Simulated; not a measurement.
Geometry (Å), basis def2-TZVPD:
```xyz
3

C      0.00000     0.00000    -0.47198
C      0.00000     0.00000     0.72802
H      0.00000     0.00000    -1.53619
```

Output of a run of the program:

```
Functional definition: B2PLYP
integrals: 0.03 GiB planned
536 factors; integrals over basis functions are off by at most 9.0e-4 eV
mean field: 0.21 GiB planned
mean field evaluation 1: about -2067.1707 eV, gradient 2.6e1 eV
mean field evaluation 2: about -2067.1719 eV, gradient 2.6e1 eV
mean field evaluation 4: about -2069.9792 eV, gradient 4.6e0 eV
mean field evaluation 8: about -2070.1119 eV, gradient 2.2e-1 eV
mean field evaluation 16: about -2070.1148 eV, gradient 9.6e-5 eV
mean field -2070.11477201 eV, -76.0753146972 hartree, gradient 2.0e-6 eV, S^2 2.028445; 0 other end points of the search recorded, 0 dependent functions left out
2 core orbitals not correlated
reference -2070.11487489 eV, -76.0753184779 hartree; 5, 3 occupied and 76, 78 virtual orbitals, 536 factors
second order -6.80385941 eV of doubles, -0.00000000 eV of singles
Total energy: -2071.95191693 eV, -76.1428285277 hartree
```

Problem. Write an input that produces this run.

Solution. This is not unique; one that fits is 
Input:
```yaml
crystal:
  periodic: [false, false, false]
  atoms:
    - {symbol: C, position_ang: [-0.00000000, -0.00000000, -0.47198407]}
    - {symbol: C, position_ang: [0.00000000, 0.00000000, 0.72801579]}
    - {symbol: H, position_ang: [-0.00000000, -0.00000000, -1.53619029]}
basis:
  gaussian:
    orbitals: def2-TZVPD
hamiltonian:
  xc: {name: B2PLYP}
total_charge: 1
magnetization: {spin_polarized: true, initial_magnetization: 2}
correlation: {electrons: outside_noble_gas}
```

This state (charge 1, triplet) is run at the relaxed geometry of the species with charge 0 and multiplicity 2.
